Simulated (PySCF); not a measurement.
# Telling isomers of C₅H₁₀O apart by NMR

Theoretical values (PySCF): coordinates at the GFN2-xTB level, NMR shieldings at PBE0/pcSseg-1/GIAO. Non-relativistic, a single conformation, isolated molecule, rapidly exchanging positions averaged.

Shifts are taken against calculated references (same method and geometry level): ¹H (31.72 ppm) and ¹³C (186.93 ppm) against TMS. Where no couplings were computed, multiplicities follow the n + 1 count of equivalent neighbours, and m marks all less simple cases (inequivalent or close neighbours, rings, F or P nearby). Shifts are as computed. Against solution values, carbons near 30 ppm lie about +3 ppm off and those near 130 ppm about +5 ppm. Of 1211 compounds with measured shifts, 218 miss one by over three times the rms of a fit or turn the order of signals round; such compounds aren't used in these exercises. OH and NH positions are gas-phase values without hydrogen bonding to other molecules.

(1) Tabulate the signals of `C1CCOCC1`, `C[C@H](O)C1CC1` and their relative energies.

(2) What is the quickest way to tell C1CCOCC1 from C[C@H](O)C1CC1?

Answers

(1) 
| SMILES | carbon types | δC | δH | E rel. (kcal/mol) |
| --- | --- | --- | --- | --- |
| C1CCOCC1 | 5×CH2 | 72.2, 30.5, 27.6 | 3.76 (m, 4H), 1.58 (m, 2H), 1.43 (m, 4H) | 0.0 |
| C[C@H](O)C1CC1 | 2×CH 2×CH2 1×CH3 | 78.4, 27.2, 23.4, 5.9, 5.6 | 2.64 (m, 1H), 1.30 (d, 3H), 0.52 (m, 1H), 0.50 (m, 1H), 0.50 (m, 1H), 0.35 (m, 1H), 0.08 (m, 1H), -0.06 (br s, 1H) | 16.8 |

Energies are electronic energies at PBE0/pcSseg-1 on these geometries, without zero-point or thermal terms, each for the one conformer computed, which needn't be the lowest.

(2) Count the carbon signals: 3 against 5. The first has an sp3 CH2 bonded to O at 72.2 ppm, the second an sp3 CH bonded to O at 78.4 ppm. In the proton spectra the most deshielded non-exchanging signals are 3.76 (m, 4H) and 2.64 (m, 1H).

Timing: of two timed runs behind this (PBE0/pcSseg-1 NMR shielding; inputs of 16 atoms), the shorter needed 17 s of wall time and the longer 19 s, on one thread of Arm Neoverse V2 (where recorded). Some hosts were shared with other jobs.
